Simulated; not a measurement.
# CHAlP+ (triplet): inputs that go wrong

2 inputs are run for CHAlP+ (triplet) as typed; the log has to tell whether the result can be used and what must change.

The runs use an electronic-structure code, Gaussian basis; the settings change from run to run.

## Step 1: The geometry

The geometry is a PBE0/def2-TZVP stationary point (not a proven minimum) of the parent state, kept for this charge and spin.

4 atoms, charge 1, spin multiplicity 3.

Atoms are counted from 1 here; the program's logs count them from 0.

Bond lengths: Al1–C2 1.871 Å, Al1–P3 2.417 Å, C2–P3 1.736 Å, C2–H4 1.082 Å. Angles: C2–Al1–P3 45.6°, Al1–C2–P3 84.1°, Al1–C2–H4 136.4°, P3–C2–H4 139.5°, Al1–P3–C2 50.3°.

## Step 2: Attempt 1

in.yaml

```yaml
crystal:
  periodic: [false, false, false]
  atoms:
    - {symbol: Al, position_ang: [0.000000, -0.253363, 1.296835]}
    - {symbol: C, position_ang: [0.000000, 1.076140, -0.019890]}
    - {symbol: P, position_ang: [0.000000, -0.266821, -1.120624]}
    - {symbol: H, position_ang: [0.000000, 2.158231, -0.041450]}
basis:
  gaussian: {orbitals: 6-31G}
total_charge: 1
magnetization: {spin_polarized: false, initial_magnetization: 2}
correlation: {active_space: {window: {electrons: 4, orbitals: 4}, states: [{multiplicity: 3, weights: [1, 1]}], root: 2}}
```

Run with:

```bash
dft run in.yaml --threads 1 --pin off --events-out ev --progress --plain --max-ram 2393MiB
```

Output:

```text
Error: the active space averages no state 2, counted from zero
```

It took 0.03 s on 1 thread of Intel Xeon at 2.50GHz, shared host.

Diagnosis: The run was refused. The root asked for lies beyond the states averaged. Fix: average more states or name a lower root.

## Step 3: Attempt 2

in.yaml

```yaml
crystal:
  periodic: [false, false, false]
  atoms:
    - {symbol: Al, position_ang: [0.000000, -0.253363, 1.296835]}
    - {symbol: C, position_ang: [0.000000, 1.076140, -0.019890]}
    - {symbol: P, position_ang: [0.000000, -0.266821, -1.120624]}
    - {symbol: H, position_ang: [0.000000, 2.158231, -0.041450]}
basis:
  gaussian: {orbitals: STO-3G}
total_charge: 1
magnetization: {spin_polarized: false, initial_magnetization: 2}
correlation: {method: dmrg, electrons: all}
accuracy: high
```

Launched as before.

Output:

```text
Error: YAML parse error: error: line 12 column 23: unknown variant `dmrg`, expected one of mp2, rpa, ccsd, ccsd_t, bccd, bccd_t, ccsdt, ccsdt_q, ccsdt_q_b, ccsdtq, fci, sc_nevpt2, fic_nevpt4_sd, fic_mrcisd_q, fic_mrcisd_q_relaxed
  --> <input>:12:23
   |
10 | total_charge: 1
11 | magnetization: {spin_polarized: false, initial_magnetization: 2}
12 | correlation: {method: dmrg, electrons: all}
   |                       ^ unknown variant `dmrg`, expected one of mp2, rpa, ccsd, ccsd_t, bccd, bccd_t, ccsdt, ccsdt_q, ccsdt_q_b, ccsdtq, fci, sc_nevpt2, fic_nevpt4_sd, fic_mrcisd_q, fic_mrcisd_q_relaxed
13 | accuracy: high
   |
```

It took 0.03 s on 1 thread of Intel Xeon at 2.50GHz, shared host.

**Diagnosis.** The run was refused. The method's name isn't one that the program knows. Cure: name one from the list in the message.

## Step 4: How the runs ended

```tsv
attempt	level	ended	cause	time
1	CASSCF(4,4)/6-31G	refused	the root asked for lies beyond the states averaged	0.03 s
2	'dmrg'/STO-3G	refused	the method's name isn't one that the program knows	0.03 s
```

2 refused.
